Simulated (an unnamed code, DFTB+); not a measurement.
Elastic constant C11 (GPa) of solids drawn from the class of elemental solids other than molecular ones, at two levels: GFN1-xTB as cut by DFTB+ (DFTB+), and PBE (unnamed code, plane waves, PAW).

```
solid   GFN1-xTB as cut by DFTB+  PBE  shift (%)
------  ------------------------  ---  ---------
hcp Zr                      48.0  143       +198
fcc Cu                      87.4  178       +104
fcc Ir                       332  584        +76
hcp Os                       659  731      +10.9
hcp Ru                       397  567        +43
hcp Tc                       206  489       +137
fcc Rh                       308  412        +34
hcp Be                      82.2  321       +291
hcp Re                       190  608       +220
```

The shifts run from +10.9 % to +291 %, with a median of +104 %.

Over all 9 rows PBE is the larger in 9.

The unnamed code's runs of these crystals have no spin polarisation.

Spin–orbit coupling is left out, also for the solids with elements from indium on (fcc Ir, hcp Os, hcp Re); its size isn't shown.

Each level is taken at its own relaxed cell. Caveats: codes differ in how they cut the long-range tail of xTB's charge interaction in a crystal, so the value belongs to this code (GFN1-xTB as cut by DFTB+: hcp Zr, fcc Cu, fcc Ir, hcp Os, hcp Ru, hcp Tc and 3 more); the method was fitted mainly to molecules (GFN1-xTB as cut by DFTB+: hcp Zr, fcc Cu, fcc Ir, hcp Os, hcp Ru, hcp Tc and 3 more); the relaxed volume lies over a fifth from the starting cell (GFN1-xTB as cut by DFTB+: hcp Zr, hcp Be). The unnamed code's density-functional and Hartree–Fock values are scalar-relativistic unless marked +SOC, with PAW data made under PBE.
